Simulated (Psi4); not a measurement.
# BLYP/6-31G(d) (spherical functions) run of C3H6O2 (ethyl formate)

Aim: the energy change on altering one bond length of C3H6O2 (ethyl formate) at BLYP/6-31G* (spherical functions), from 2 runs. 

The results are computed with Psi4 1.11.

6 further runs of the same task are left out: 6 that didn't finish.

## Step 1: The structure to begin with

C3H6O2: 11 atoms, total charge 0, spin state singlet. SMILES: `CCOC=O`. Geometry: relaxed at PBE0-D4/def2-TZVP. This is one conformer, not always the lowest.

Bond lengths: C1–C2 1.508 Å, C2–O3 1.438 Å, O3–C4 1.329 Å, C4–O5 1.197 Å, C1–H6 1.092 Å, C1–H7 1.091 Å, C1–H8 1.092 Å, C2–H9 1.091 Å, C2–H10 1.090 Å, C4–H11 1.100 Å. Some angles: C1–C2–O3 111.3°, C2–O3–C4 116.4°, O3–C4–O5 126.3°, C1–C2–H9 111.3°, C1–C2–H10 111.5°, O3–C2–H9 108.7°, O3–C2–H10 104.4°, C2–C1–H6 109.6°, C2–C1–H7 110.8°, C2–C1–H8 110.9°.

## Step 2: Energy and forces at BLYP/6-31G(d) (spherical functions)

Contents of job.in:

```
memory 1.6 GB

molecule {
  C     -0.299500    -0.524900     1.232400
  C      0.160800     0.664100     0.426200
  O     -0.490700     0.711500    -0.855000
  C      0.057300    -0.014800    -1.824100
  O      1.038300    -0.694200    -1.733000
  H      0.156600    -0.494600     2.224600
  H     -0.004700    -1.457900     0.750600
  H     -1.384300    -0.515300     1.354300
  H      1.240500     0.642300     0.270000
  H     -0.114700     1.603600     0.905800
  H     -0.534200     0.107100    -2.743600
  symmetry c1
  no_reorient
  no_com
}

set basis 6-31G*
set puream true
set e_convergence 1e-09
set d_convergence 1e-08
set scf_type pk
set dft_radial_points 99
set dft_spherical_points 590

e_tot, wfn = gradient("blyp", return_wfn=True)
oeprop(wfn, "LOWDIN_CHARGES", "WIBERG_LOWDIN_INDICES", "MAYER_INDICES", title="BLYP")
```

The run is started by

```
$ psi4 job.in job.out -n 1
```

job.out:

```text
[...]
  Running in c1 symmetry.
[...]
  Nuclear repulsion =  181.403757946155991
[...]
  Multiplicity = 1
[...]
  Nalpha       = 20
  Nbeta        = 20
[...]
    Number of basis functions: 82
[...]
   @RKS iter   1:  -267.86821588464494   -1.07577e-01   1.14055e-02 DIIS/ADIIS
[...]
   @RKS iter  13:  -268.28341025198500   -4.20641e-12   2.76579e-09 DIIS
[...]
    Orbital Energies [Eh]
    ---------------------
    Doubly Occupied:
       1A    -18.837175     2A    -18.782251     3A    -10.034542
       4A     -9.972597     5A     -9.912762     6A     -1.006528
       7A     -0.923090     8A     -0.698093     9A     -0.600531
      10A     -0.509771    11A     -0.468819    12A     -0.416740
      13A     -0.399074    14A     -0.386645    15A     -0.352678
      16A     -0.335714    17A     -0.321784    18A     -0.290213
      19A     -0.252794    20A     -0.221497
[...]
  @RKS Final Energy:  -268.28341025198500
   => Energetics <=
    Nuclear Repulsion Energy =            181.4037579461559915
    One-Electron Energy =                -724.2991619129849141
    Two-Electron Energy =                 310.2673744375226761
    DFT Exchange-Correlation Energy =     -35.6553807226787924
    Empirical Dispersion Energy =           0.0000000000000000
    VV10 Nonlocal Energy =                  0.0000000000000000
    Total Energy =                       -268.2834102519850035
[...]
 Multipole Moments:
 ------------------------------------------------------------------------------------
     Multipole            Electronic (a.u.)      Nuclear  (a.u.)        Total (a.u.)
 ------------------------------------------------------------------------------------
 L = 1.  Multiply by 2.5417464519 to convert [e a0] to [Debye]
 Dipole X            :         -6.5403071            6.1446335           -0.3956736
 Dipole Y            :         -1.0940086            1.4550891            0.3610805
 Dipole Z            :         36.2768630          -35.7825311            0.4943319
 Magnitude           :                                                    0.7289038
[...]
  -Total Gradient:
     Atom            X                  Y                   Z
    ------   -----------------  -----------------  -----------------
       1        0.001502073773     0.004345568919    -0.003823131887
       2       -0.006466591970    -0.004528393529    -0.006807910232
       3        0.020493852469    -0.016563855168    -0.002861308404
       4        0.018187032304    -0.007575984220     0.016596840881
       5       -0.035992795601     0.025573498923    -0.001101166460
       6       -0.002696935182     0.000281762243    -0.006810651251
       7       -0.001626436584     0.005845885215     0.002699798142
       8        0.006966494809     0.000504892709    -0.001001546540
       9       -0.006607890916    -0.000160241748     0.000428696396
      10        0.001443895434    -0.006066829335    -0.003135548363
      11        0.004800544402    -0.001653624812     0.005819224091
[...]
```

It took 67 s on 1 thread of Intel Xeon at 2.50GHz (Skylake/Cascade Lake), shared host; peak memory 0.96 GiB.

## Step 3: The distorted shape: a single-point energy at BLYP/6-31G(d) (spherical functions)

Contents of calc.in:

```
memory 1600 mb

molecule {
  0 1
  C     -0.463918    -0.306986     1.523162
  C     -0.003618     0.882014     0.716962
  O     -0.655118     0.929414    -0.564238
  C      0.057300    -0.014800    -1.824100
  O      1.038300    -0.694200    -1.733000
  H     -0.007818    -0.276686     2.515362
  H     -0.169118    -1.239986     1.041362
  H     -1.548718    -0.297386     1.645062
  H      1.076082     0.860214     0.560762
  H     -0.279118     1.821514     1.196562
  H     -0.534200     0.107100    -2.743600
  symmetry c1
}

set basis 6-31G*
set reference rks
set puream true
set e_convergence 1e-09
set d_convergence 1e-08
set scf_type pk
set dft_radial_points 99
set dft_spherical_points 590

result, w = energy('blyp', return_wfn=True)
oeprop(w, 'DIPOLE', 'QUADRUPOLE', 'LOWDIN_CHARGES', title='BLYP')
```

The run is started by

```
$ psi4 -i calc.in -o calc.out -n 1
```

calc.out:

```text
[...]
  Running in c1 symmetry.
[...]
  Nuclear repulsion =  169.882802511295239
[...]
  Multiplicity = 1
[...]
  Nalpha       = 20
  Nbeta        = 20
[...]
    Number of basis functions: 82
[...]
   @RKS iter   1:  -267.80938180448021   -4.22489e-01   1.15470e-02 ADIIS/DIIS
[...]
   @RKS iter  14:  -268.24445579387259    1.70530e-13   1.20018e-09 DIIS
[...]
    Orbital Energies [Eh]
    ---------------------
    Doubly Occupied:
       1A    -18.840893     2A    -18.801538     3A    -10.061693
       4A     -9.954378     5A     -9.900433     6A     -0.989282
       7A     -0.877848     8A     -0.660909     9A     -0.566541
      10A     -0.520812    11A     -0.437565    12A     -0.413879
      13A     -0.390859    14A     -0.374685    15A     -0.357342
      16A     -0.334689    17A     -0.312259    18A     -0.291601
      19A     -0.233504    20A     -0.214097
[...]
  @RKS Final Energy:  -268.24445579387259
   => Energetics <=
    Nuclear Repulsion Energy =            169.8828025112952389
    One-Electron Energy =                -701.6603273538235044
    Two-Electron Energy =                 299.0299086776527133
    DFT Exchange-Correlation Energy =     -35.4968396289970727
    Empirical Dispersion Energy =           0.0000000000000000
    VV10 Nonlocal Energy =                  0.0000000000000000
    Total Energy =                       -268.2444557938725893
[...]
 Multipole Moments:
 ------------------------------------------------------------------------------------
     Multipole            Electronic (a.u.)      Nuclear  (a.u.)        Total (a.u.)
 ------------------------------------------------------------------------------------
 L = 1.  Multiply by 2.5417464519 to convert [e a0] to [Debye]
 Dipole X            :          1.2011551           -1.3491623           -0.1480071
 Dipole Y            :          0.0074103            0.0422458            0.0496561
 Dipole Z            :         -6.0898339            6.0339627           -0.0558712
 Magnitude           :                                                    0.1658114
 L = 2.  Multiply by 1.3450342976 to convert [e a0^2] to [Debye ang]
 Quadrupole XX       :        -85.6725168           61.8215259          -23.8509909
 Quadrupole XY       :         32.4907794          -30.8592705            1.6315089
[...]
```

It took 50 s on 1 thread of Intel Xeon at 2.50GHz (Skylake/Cascade Lake), shared host; peak memory 0.94 GiB.

## Step 4: What came out

Level: BLYP/6-31G* (spherical functions).

```
                                                         quantity          value
                                        first shape: total energy  -268.28341 Eh
                                       first shape: dipole moment         1.85 D
                                         first shape: HOMO energy       -6.03 eV
                                         first shape: LUMO energy       -0.39 eV
                                       first shape: HOMO–LUMO gap        5.63 eV
                            first shape: largest force on an atom     2.271 eV/Å
                                    distorted shape: total energy  -268.24446 Eh
                                   distorted shape: dipole moment         0.42 D
                                     distorted shape: HOMO energy       -5.83 eV
                                     distorted shape: LUMO energy       -1.75 eV
                                   distorted shape: HOMO–LUMO gap        4.07 eV
energy change with the O3–C4 bond stretched from 1.329 to 1.728 Å       1.060 eV
```

**Reading.** With the O3–C4 bond stretched from 1.329 to 1.728 Å the energy rises by 1.06 eV (24 kcal/mol). The first shape isn't relaxed at this level, so the change isn't measured from a minimum. The largest force (first shape) is 2.27 eV/Å: the shape isn't a stationary point for this species at this level.
